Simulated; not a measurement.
Input file:

```yaml
crystal:
  periodic: [false, false, false]
  atoms:
    - {symbol: O, position_ang: [0.000200, -0.000133, -0.053535]}
    - {symbol: H, position_ang: [1.201697, 0.018094, 0.287715]}
    - {symbol: H, position_ang: [-0.617487, 1.033631, 0.278386]}
    - {symbol: H, position_ang: [-0.587387, -1.049610, 0.283684]}
basis:
  gaussian: {orbitals: 6-31G}
total_charge: 1
correlation: {active_space: {window: {electrons: 8, orbitals: 4}, states: [{multiplicity: 1, weights: [1, 0.5]}]}}
accuracy: high
output: {forces: true}
```

```sh
$ dft run in.yaml --threads 1 --pin off --events-out ev --progress --plain --max-ram 2393MiB
```

Output:

```
283 factors; integrals over basis functions are off by at most 3.6e-9 eV
mean field evaluation 1: about -2064.5433 eV, gradient 6.3e1 eV
mean field evaluation 2: about -2064.5424 eV, gradient 6.3e1 eV
mean field evaluation 4: about -2071.9716 eV, gradient 1.6e0 eV
mean field evaluation 8: about -2071.9860 eV, gradient 1.1e-1 eV
mean field evaluation 16: about -2071.9861 eV, gradient 3.7e-8 eV
mean field -2071.98614366 eV, -76.1440863368 hartree, gradient 3.7e-8 eV, S^2 0.000000; 0 other end points of the search recorded, 0 dependent functions left out
reference -2071.98614366 eV, -76.1440863368 hartree; 5, 5 occupied and 10, 10 virtual orbitals, 283 factors
Error: 2 states are sought, and the space of determinants holds 1 states of this symmetry and spin
```

The run gave no result to rely on (stopped by an error).

Ran on 1 thread of Arm Neoverse V1, shared host: 0.09 s wall, 0.17 GiB peak host memory.
